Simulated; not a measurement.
A run for the program: U-CCSD(T)/cc-pVTZ on CH, 2S+1 = 2, a point of a bond scan (R = 1.011 Å).

Input:
```yaml
crystal:
  periodic: [false, false, false]
  atoms:
    - {symbol: C, position_ang: [-0.00000000, -0.00000000, -0.16050996]}
    - {symbol: H, position_ang: [0.00000000, 0.00000000, 0.85070279]}
basis:
  gaussian:
    orbitals: cc-pVTZ
magnetization: {spin_polarized: true, initial_magnetization: 1}
correlation: {method: ccsd_t, electrons: outside_noble_gas}
scf: {omitted_lower_state_checks: [cluster_reference]}
```

Program output:

```
WARN dft: RAYON_NUM_THREADS=1 ignored (pool sized by the plan → 1); use --threads N
Functional definition: HF
these checks for a lower state are left out or cut short: cluster_reference
integrals: 0.02 GiB planned
249 factors; integrals over basis functions are off by at most 1.4e-3 eV
mean field: 0.06 GiB planned
mean field evaluation 1: about -1041.0943 eV, gradient 7.2e0 eV
mean field evaluation 2: about -1041.0941 eV, gradient 7.2e0 eV
mean field evaluation 4: about -1041.5189 eV, gradient 4.5e-1 eV
mean field evaluation 8: about -1041.5215 eV, gradient 3.2e-4 eV
mean field evaluation 16: about -1041.6368 eV, gradient 5.0e-4 eV
mean field evaluation 32: about -1041.5215 eV, gradient 1.3e-3 eV
mean field evaluation 64: about -1041.5201 eV, gradient 3.2e-1 eV
mean field -1041.63682939 eV, -38.2794474332 hartree, gradient 3.5e-6 eV, S^2 1.131209; 8 other end points of the search recorded, 0 dependent functions left out
1 core orbitals not correlated
reference -1041.63682939 eV, -38.2794474332 hartree; 3, 2 occupied and 40, 41 virtual orbitals, 249 factors
second order -2.48843604 eV of doubles, -0.00000000 eV of singles
coupled cluster: 0.08 GiB planned
cycle   1  -2.88759174 eV  change   -4.0e-1 eV  update   4.8e-2
cycle   2  -3.06685862 eV  change   -1.8e-1 eV  update   2.9e-2
cycle   3  -3.12391480 eV  change   -5.7e-2 eV  update   2.1e-2
cycle   4  -3.17845419 eV  change   -5.5e-2 eV  update   1.6e-2
cycle   5  -3.19804943 eV  change   -2.0e-2 eV  update   9.5e-3
cycle   6  -3.21002058 eV  change   -1.2e-2 eV  update   7.3e-3
cycle   7  -3.22474230 eV  change   -1.5e-2 eV  update   6.0e-3
cycle   8  -3.23873955 eV  change   -1.4e-2 eV  update   4.3e-3
cycle   9  -3.24777193 eV  change   -9.0e-3 eV  update   2.3e-3
cycle  10  -3.24886290 eV  change   -1.1e-3 eV  update   1.1e-3
cycle  11  -3.24850881 eV  change    3.5e-4 eV  update   5.3e-4
cycle  12  -3.24853991 eV  change   -3.1e-5 eV  update   2.6e-4
cycle  13  -3.24878533 eV  change   -2.5e-4 eV  update   1.2e-4
cycle  14  -3.24881870 eV  change   -3.3e-5 eV  update   5.3e-5
cycle  15  -3.24882968 eV  change   -1.1e-5 eV  update   2.1e-5
cycle  16  -3.24883836 eV  change   -8.7e-6 eV  update   8.7e-6
cycle  17  -3.24884737 eV  change   -9.0e-6 eV  update   4.4e-6
cycle  18  -3.24885403 eV  change   -6.7e-6 eV  update   2.9e-6
cycle  19  -3.24886188 eV  change   -7.9e-6 eV  update   1.9e-6
cycle  20  -3.24886650 eV  change   -4.6e-6 eV  update   1.0e-6
cycle  21  -3.24886841 eV  change   -1.9e-6 eV  update   5.5e-7
coupled cluster: 0.08 GiB planned
perturbative correction -0.08832175 eV, -0.0032457644 hartree
Total energy: -1044.97401954 eV, -38.4020869094 hartree
Checks for a lower state left out: cluster_reference
```

The run converged. Its determinant has ⟨S²⟩ = 1.13, a mixture of spin states.

Cost: roughly 1.2 core-seconds.
